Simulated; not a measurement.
CuCl (zinc blende, F-43m), PBE in a plane-wave PAW code, all energies at zero smearing, with the estimated change up to a 700 eV cutoff added, with one set of potentials and settings (totals compare only within such a set). Cell of 2 atoms (1 Cu, 1 Cl): -7705.435 eV.

```csv
element,reference phase,E (eV/atom)
Cu,"Fm-3m, 1 atoms in the cell",-6625.1757
Cl,"Cmce, 4 atoms in the cell",-1079.4982
```

Formation energy per atom, worked out: (-7705.435 − 1×(-6625.1757) − 1×(-1079.4982))/2 = -0.381 eV/atom (-37 kJ per mol of atoms), at 0 K, without zero-point energy or fitted corrections.

Measured, for comparison: ΔH_f (eV/atom) -0.71 [room temperature; 298 K; as given in CRC Handbook of Chemistry and Physics, Standard Thermodynamic Properties of Chemical Substances] against -0.38. The calculation is for a static lattice.

Symmetry was held in the PBE relaxation. The run is not spin-polarised. The references are the lowest solids computed at this level, not always the standard phases (solids in place of the gases).

Potentials: the later of the program's two PAW sets.
